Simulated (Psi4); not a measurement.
# UCCSD/heavy-aug-cc-pVDZ (density fitting, density fitting for correlation, qc module occ) run of Si2H5 (SMILES [SiH2][SiH3])

What is the vertical electron affinity of Si2H5 at UCCSD/heavy-aug-cc-pVDZ (density fitting, density fitting for correlation, qc module occ)? 

The results are computed with Psi4 1.11.

1 further run of the same task is left out (it didn't finish).

**1. Starting point**

Si2H5 has 7 atoms, charge 0, and is taken as a doublet. As SMILES, `[SiH2][SiH3]`. Geometry: relaxed at PBE0-D4/def2-TZVP.

Bond lengths: Si1–Si2 2.324 Å, Si1–H3 1.489 Å, Si1–H4 1.488 Å, Si2–H5 1.487 Å, Si2–H6 1.490 Å, Si2–H7 1.487 Å. Angles: Si1–Si2–H5 109.0°, Si1–Si2–H6 112.7°, Si1–Si2–H7 109.0°, Si2–Si1–H3 114.5°, Si2–Si1–H4 114.5°, H5–Si2–H6 108.5°, H5–Si2–H7 109.1°, H6–Si2–H7 108.5°, H3–Si1–H4 109.9°.

**2. The energy at UCCSD/heavy-aug-cc-pVDZ (density fitting, density fitting for correlation, qc module occ)**

File h5si2.json:

```json
{
 "schema_name": "qcschema_input",
 "schema_version": 1,
 "molecule": {
  "schema_name": "qcschema_molecule",
  "schema_version": 2,
  "symbols": ["Si", "Si", "H", "H", "H", "H", "H"],
  "geometry": [-0.3960866, -2.5722952, -0.36112666, 0.67633298, 1.68034447, -0.11716302, -0.00491329, -4.01358932, 2.02257387, -2.97367303, -3.07004906, -1.37118528, 0.39684249, 2.83988042, -2.66073438, -0.93692621, 3.105009, 1.6981079, 3.3540749, 1.90257626, 0.70335606],
  "molecular_charge": 0,
  "molecular_multiplicity": 2,
  "fix_symmetry": "c1"
 },
 "driver": "energy",
 "model": {
  "method": "ccsd",
  "basis": "heavy-aug-cc-pVDZ"
 },
 "keywords": {
  "reference": "uhf",
  "scf_type": "df",
  "freeze_core": true,
  "cc_type": "df",
  "qc_module": "occ"
 }
}
```

Run with:

```sh
$ psi4 --qcschema h5si2.json -n 1 --memory 1600MB
```

stdout:

```text
[...]
  Running in c1 symmetry.
[...]
  Nuclear repulsion =   82.797384058725640
[...]
  Multiplicity = 2
[...]
  Nalpha       = 17
  Nbeta        = 16
[...]
    Number of basis functions: 79
[...]
   @DF-UHF iter   1:  -580.68181108880538   -6.57218e-01   2.00837e-03 DIIS/ADIIS
[...]
   @DF-UHF iter  12:  -580.72656339967432   -1.64846e-11   8.93518e-09 DIIS
[...]
   @S^2 Observed:                7.582691002E-01
[...]
    Orbital Energies [Eh]
    ---------------------
    Alpha Occupied:
       1A    -68.787479     2A    -68.785591     3A     -6.138503
       4A     -6.135198     5A     -4.250720     6A     -4.241470
       7A     -4.241336     8A     -4.241082     9A     -4.240930
      10A     -4.240602    11A     -0.763035    12A     -0.675884
      13A     -0.502700    14A     -0.492331    15A     -0.474074
      16A     -0.423999    17A     -0.322451
    Alpha Virtual:
      18A      0.041998    19A      0.068058    20A      0.068761
      21A      0.071262    22A      0.079456    23A      0.085556
      24A      0.086338    25A      0.131824    26A      0.140958
[...]
  @DF-UHF Final Energy:  -580.72656339967432
   => Energetics <=
    Nuclear Repulsion Energy =             82.7973840587256404
    One-Electron Energy =                -969.5747001521492621
    Two-Electron Energy =                 306.0507526937494731
    Total Energy =                       -580.7265633996742054
  UHF NO Occupations:
  HONO-2 :   15  A 1.9995750
  HONO-1 :   16  A 1.9967586
[...]
 Multipole Moments:
 ------------------------------------------------------------------------------------
     Multipole            Electronic (a.u.)      Nuclear  (a.u.)        Total (a.u.)
 ------------------------------------------------------------------------------------
 L = 1.  Multiply by 2.5417464519 to convert [e a0] to [Debye]
 Dipole X            :          0.3832192           -0.3934291           -0.0102100
 Dipole Y            :         -1.3245034            1.3612984            0.0367950
 Dipole Z            :         -0.7027127            0.7220243            0.0193117
 Magnitude           :                                                    0.0427908
[...]
	DF-SCS-MP2 Total Energy (a.u.)     :  -580.93653695593082
	DF-SOS-MP2 Total Energy (a.u.)     :  -580.94346483251616
	DF-SCS(N)-MP2 Total Energy (a.u.)  :  -580.77807956248853
[...]
	DF-MP2 Total Energy (a.u.)         :  -580.92268120276003
[...]
	DF-CCSD Total Energy (a.u.)        :  -580.97137296307005
[...]
```

The result, in JSON:

```text
{
 "driver": "energy",
 "model": {
  "method": "ccsd",
  "basis": "heavy-aug-cc-pVDZ"
 },
 "success": true,
 "return_result": -580.97137296307,
 "properties": {
  "calcinfo_nbasis": 79,
  "calcinfo_nmo": 79,
  "calcinfo_nalpha": 17,
  "calcinfo_nbeta": 16,
  "calcinfo_natom": 7,
  "nuclear_repulsion_energy": 82.79738405872564,
  "return_energy": -580.97137296307,
  "scf_one_electron_energy": -969.5747001521493,
  "scf_two_electron_energy": 306.0507526937495,
  "scf_dipole_moment": [-0.010209989617696147, 0.03679497396731746, 0.019311682067251423],
  "scf_total_energy": -580.7265633996743,
  "scf_iterations": 12,
  "mp2_same_spin_correlation_energy": -0.02927054705354045,
  "mp2_opposite_spin_correlation_energy": -0.16684725603219053,
  "mp2_singles_energy": 0.0,
  "mp2_doubles_energy": -0.19611780308573099,
  "mp2_correlation_energy": -0.1961178030857127,
  "mp2_total_energy": -580.92268120276,
  "ccsd_singles_energy": 0.0,
  "ccsd_doubles_energy": -0.24480956339573368,
  "ccsd_correlation_energy": -0.24480956339573368,
  "ccsd_total_energy": -580.97137296307
 }
}
```

Wall time 26 s (1 thread of Intel Xeon Platinum 8488C (Sapphire Rapids), shared host); peak memory 0.28 GiB.

**3. The singlet anion, same level**

File calc.inp:

```
memory 1.6 GB

molecule system {
  -1 1
  Si    -0.209600    -1.361200    -0.191100
  Si     0.357900     0.889200    -0.062000
  H     -0.002600    -2.123900     1.070300
  H     -1.573600    -1.624600    -0.725600
  H      0.210000     1.502800    -1.408000
  H     -0.495800     1.643100     0.898600
  H      1.774900     1.006800     0.372200
  symmetry c1
}

set basis heavy-aug-cc-pVDZ
set reference uhf
set scf_type df
set freeze_core true
set cc_type df
set qc_module occ

energy_value = energy("ccsd")
print_variables()
```

Run with:

```sh
$ psi4 -n 1 calc.inp calc.out
```

calc.out:

```text
[...]
  Running in c1 symmetry.
[...]
  Nuclear repulsion =   82.797384022765954
[...]
  Multiplicity = 1
[...]
  Nalpha       = 17
  Nbeta        = 17
[...]
    Number of basis functions: 79
[...]
   @DF-UHF iter   1:  -580.64786172994729   -6.23269e-01   3.15218e-03 DIIS/ADIIS
[...]
   @DF-UHF iter  11:  -580.72589890926315   -3.30829e-11   9.47323e-09 DIIS
[...]
   @S^2 Observed:                7.460698725E-14
[...]
    Orbital Energies [Eh]
    ---------------------
    Alpha Occupied:
       1A    -68.610017     2A    -68.547419     3A     -5.958186
       4A     -5.896431     5A     -4.064243     6A     -4.064035
       7A     -4.063530     8A     -4.002116     9A     -4.001968
      10A     -4.000976    11A     -0.565524    12A     -0.458797
      13A     -0.327036    14A     -0.318745    15A     -0.273500
      16A     -0.216530    17A     -0.038185
    Alpha Virtual:
      18A      0.142392    19A      0.185218    20A      0.186843
      21A      0.189662    22A      0.204770    23A      0.218411
      24A      0.227206    25A      0.283582    26A      0.310223
[...]
  @DF-UHF Final Energy:  -580.72589890926315
   => Energetics <=
    Nuclear Repulsion Energy =             82.7973840227659537
    One-Electron Energy =                -976.2320901271295952
    Two-Electron Energy =                 312.7088071951005190
    Total Energy =                       -580.7258989092631509
  UHF NO Occupations:
  HONO-2 :   15  A 2.0000000
  HONO-1 :   16  A 2.0000000
[...]
 Multipole Moments:
 ------------------------------------------------------------------------------------
     Multipole            Electronic (a.u.)      Nuclear  (a.u.)        Total (a.u.)
 ------------------------------------------------------------------------------------
 L = 1.  Multiply by 2.5417464519 to convert [e a0] to [Debye]
 Dipole X            :          0.4076313           -0.3934292            0.0142022
 Dipole Y            :          0.2580338            1.3612984            1.6193322
 Dipole Z            :         -0.2839390            0.7220243            0.4380853
 Magnitude           :                                                    1.6776046
[...]
	DF-SCS-MP2 Total Energy (a.u.)     :  -580.96946121323720
	DF-SOS-MP2 Total Energy (a.u.)     :  -580.97597300484119
	DF-SCS(N)-MP2 Total Energy (a.u.)  :  -580.79308520533618
[...]
	DF-MP2 Total Energy (a.u.)         :  -580.95643763002909
[...]
	DF-CCSD Total Energy (a.u.)        :  -581.00517947436731
[...]
```

It took 21 s on 1 thread of Intel Xeon Platinum 8488C (Sapphire Rapids), shared host; peak memory 0.28 GiB.

**4. Summary of results**

Level: UCCSD/heavy-aug-cc-pVDZ (density fitting, density fitting for correlation, qc module occ), 10 core orbitals frozen.

| quantity | value |
| --- | --- |
| doublet Si2H5: total energy | -580.97137 Eh |
| doublet Si2H5: HOMO energy (Hartree–Fock orbitals) (highest over α and β) | -8.77 eV |
| doublet Si2H5: LUMO energy (Hartree–Fock orbitals) (lowest over α and β) | 0.62 eV |
| doublet Si2H5: correlation energy (10 core orbitals frozen) | -244.8 mEh |
| doublet Si2H5: ⟨S²⟩ of the reference determinant | 0.758 |
| singlet anion: total energy | -581.00518 Eh |
| singlet anion: HOMO energy (Hartree–Fock orbitals) | -1.04 eV |
| singlet anion: LUMO energy (Hartree–Fock orbitals) | 3.87 eV |
| singlet anion: HOMO–LUMO gap (to an unbound level, set by the basis) | 4.91 eV |
| singlet anion: correlation energy (10 core orbitals frozen) | -279.3 mEh |
| vertical electron affinity (to the singlet anion) | 0.920 eV |

What this shows: At fixed nuclei the extra electron is bound by 0.92 eV (21.2 kcal/mol).
